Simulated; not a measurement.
Mulliken charges of CH5OPS, SMILES `OCSP` from r2SCAN/def2-TZVPP (PBE0-D4/def2-TZVP geometry).

| atom | x (Å) | y (Å) | z (Å) | charge (e) |
| --- | --- | --- | --- | --- |
| O1 | -0.346 | 0.521 | -1.514 | -0.326 |
| C2 | 0.634 | 0.748 | -0.560 | 0.105 |
| S3 | 1.341 | -0.752 | 0.213 | -0.164 |
| P4 | -0.229 | -1.505 | 1.375 | 0.032 |
| H5 | -1.121 | 0.154 | -1.077 | 0.196 |
| H6 | 0.291 | 1.400 | 0.250 | 0.072 |
| H7 | 1.478 | 1.219 | -1.067 | 0.075 |
| H8 | -1.272 | -1.541 | 0.404 | 0.000 |
| H9 | -0.687 | -0.290 | 1.959 | 0.010 |

**Question.** By hand: the dipole of these point charges (1 e Å = 4.8032 D).

**Answer.** Σ q r = (-0.143, 0.203, 0.190) e Å, of length 0.313 e Å = 1.50 D.

**Question.** How does the dipole of the full density compare? (Estimate.)

**Answer.** The program gave: (-0.287, 0.249, 0.148) e Å, 1.96 D; the point charges give 0.77 times that, at 20° from its direction.

Point charges leave out the atoms' own dipoles, such as those of lone pairs, and Mulliken's split depends on the basis, so the two needn't agree.

Wall times of runs on this molecule (9 atoms): PBE0-D4/def2-TZVPP single point, 7 s; PBE0-D4/def2-TZVP relaxation, 86 s; PBE0-D4/def2-TZVP vibrational analysis, 4.5 min. They ran on 2 threads of Intel Xeon Platinum 8259CL. The hosts were shared with other jobs. The program was a development build.
